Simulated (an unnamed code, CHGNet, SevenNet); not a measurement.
Se (R-3, No. 148): properties by level of theory

| level (code) | lattice constant a (Å) | c axis length (Å) |
|---|---|---|
| CHGNet 0.3.0 (CHGNet) | 14.433 | 4.762 |
| CHGNet-r²SCAN (CHGNet) | 12.046 | 4.763 |
| SevenNet-0 (SevenNet) | 12.126 | 4.945 |
| SevenNet-l3i5 (SevenNet) | 10.587 | 6.733 |
| PBE-D3(BJ) (unnamed code) | 10.855 | 4.440 |
| PBE-D4 (unnamed code) | 10.865 | 4.400 |

Caveats: the cell moved over 20 % in volume from its start (CHGNet 0.3.0, CHGNet-r²SCAN, SevenNet-0, SevenNet-l3i5). The unnamed code's density-functional and Hartree–Fock values are scalar-relativistic unless marked +SOC, with PAW data made under PBE.

The unnamed code is a first-principles code.
